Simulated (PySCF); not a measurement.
Formyl cation HCO⁺ (SMILES [CH+]=O, charge +1, singlet, linear): properties at several levels of theory

**Molecular properties.** Highest occupied level: -24.39 eV (CAM-B3LYP/def2-TZVPD, PySCF) [1]. Highest occupied level: -24.52 eV (M06-2X/def2-TZVPD, PySCF) [2]. Highest occupied level: -21.21 eV (PBE/def2-TZVPD, PySCF) [1]. Highest occupied level: -22.88 eV (PBE0/def2-TZVPD, PySCF) [2]. Highest occupied level: -25.43 eV (ωB97X/def2-TZVPD, PySCF) [1]. Mean static polarisability: 9.69 bohr³ (CAM-B3LYP/def2-TZVPD, PySCF) [1]. Mean static polarisability: 9.60 bohr³ (M06-2X/def2-TZVPD, PySCF) [2]. Mean static polarisability: 9.79 bohr³ (PBE/def2-TZVPD, PySCF) [1]. Mean static polarisability: 9.60 bohr³ (PBE0/def2-TZVPD, PySCF) [2]. Mean static polarisability: 9.67 bohr³ (ωB97X/def2-TZVPD, PySCF) [1]. Orbital gap: 15.53 eV (CAM-B3LYP/def2-TZVPD, PySCF) [1]. Orbital gap: 15.75 eV (M06-2X/def2-TZVPD, PySCF) [2]. Orbital gap: 9.74 eV (PBE/def2-TZVPD, PySCF) [1]. Orbital gap: 12.78 eV (PBE0/def2-TZVPD, PySCF) [2]. Orbital gap: 17.88 eV (ωB97X/def2-TZVPD, PySCF) [1].

[1] gas phase, geometry r2SCAN-D4/def2-TZVPD. [2] gas phase, geometry B3LYP-D3(BJ)/def2-TZVPD.

Read each number with its level of theory.
